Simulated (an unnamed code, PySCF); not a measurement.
Gas-phase reaction in SMILES: CCS [ethanethiol] → [CH2]C + [SH] (HS) (the C-S bond at the site shown breaks; other sites are not compared here)
Each molecule is optimised on its own at B3LYP-D3(BJ)/def2-TZVP (unnamed code), one conformer each, not searched for the lowest.

Wanted: bond dissociation energy (enthalpy at 298 K, with B3LYP-D3(BJ) rigid-rotor harmonic-oscillator terms from PySCF), in kcal/mol. Correlated levels leave the core frozen unless marked. UHF or UKS for open shells. No spin-orbit coupling. No relativistic terms. CBS marks a two-point X^-3 extrapolation of the correlation energy; Hartree-Fock from the larger set. [CCSD(T)-MP2]/basis is that difference in the basis named.

From measured enthalpies of formation at 298 K: 74.2 kcal/mol (CCS -11.1, G2/97 table; [CH2]C 28.9, G2/97 table; [SH] (HS) 34.2, G2/97 table). It holds spin-orbit effects, and any other conformers, which the calculations lack, and core correlation, which the frozen-core levels lack. This is an older compilation, not checked against later work.

```json
[
 {"level": "HF/STO-3G", "program": "unnamed code", "bond dissociation energy (kcal/mol)": "59.8", "error against measurement": "-14.4"},
 {"level": "HF/6-31G", "program": "unnamed code", "bond dissociation energy (kcal/mol)": "31.7", "error against measurement": "-42.5"},
 {"level": "SVWN5/def2-TZVPD", "program": "unnamed code", "bond dissociation energy (kcal/mol)": "89.8", "error against measurement": "15.6"},
 {"level": "PBE-D4/def2-TZVPD", "program": "unnamed code + dftd4", "bond dissociation energy (kcal/mol)": "74.4", "error against measurement": "0.2"},
 {"level": "B3LYP-D3(BJ)/def2-TZVPD", "program": "unnamed code + dftd3", "bond dissociation energy (kcal/mol)": "69.4", "error against measurement": "-4.8"},
 {"level": "PBE0-D3(BJ)/def2-TZVPD", "program": "unnamed code + dftd3", "bond dissociation energy (kcal/mol)": "72.5", "error against measurement": "-1.7"},
 {"level": "HSE06-D3(BJ)/def2-TZVPD", "program": "unnamed code + dftd3", "bond dissociation energy (kcal/mol)": "72.3", "error against measurement": "-1.9"},
 {"level": "LC-wPBE/def2-TZVPD", "program": "unnamed code", "bond dissociation energy (kcal/mol)": "69.2", "error against measurement": "-5.0"},
 {"level": "MP2/cc-pwCVTZ", "program": "unnamed code", "bond dissociation energy (kcal/mol)": "76.7", "error against measurement": "2.5"},
 {"level": "RI-MP2/aug-cc-pV(T+d)Z", "program": "unnamed code", "bond dissociation energy (kcal/mol)": "77.9", "error against measurement": "3.7"},
 {"level": "SCS-MP2/aug-cc-pV(T+d)Z", "program": "unnamed code", "bond dissociation energy (kcal/mol)": "75.8", "error against measurement": "1.6"},
 {"level": "CCSD/STO-3G", "program": "unnamed code", "bond dissociation energy (kcal/mol)": "78.9", "error against measurement": "4.7"},
 {"level": "CCSD/aug-cc-pV(D+d)Z", "program": "unnamed code", "bond dissociation energy (kcal/mol)": "66.8", "error against measurement": "-7.4"},
 {"level": "CCSD(T)/6-31G*", "program": "unnamed code", "bond dissociation energy (kcal/mol)": "68.8", "error against measurement": "-5.4"},
 {"level": "RI-MP2/CBS(aug-cc-pV(T+d)Z,aug-cc-pV(Q+d)Z)+[CCSD(T)-MP2]/aug-cc-pV(T+d)Z", "program": "unnamed code", "bond dissociation energy (kcal/mol)": "74.6", "error against measurement": "0.4"}
]
```
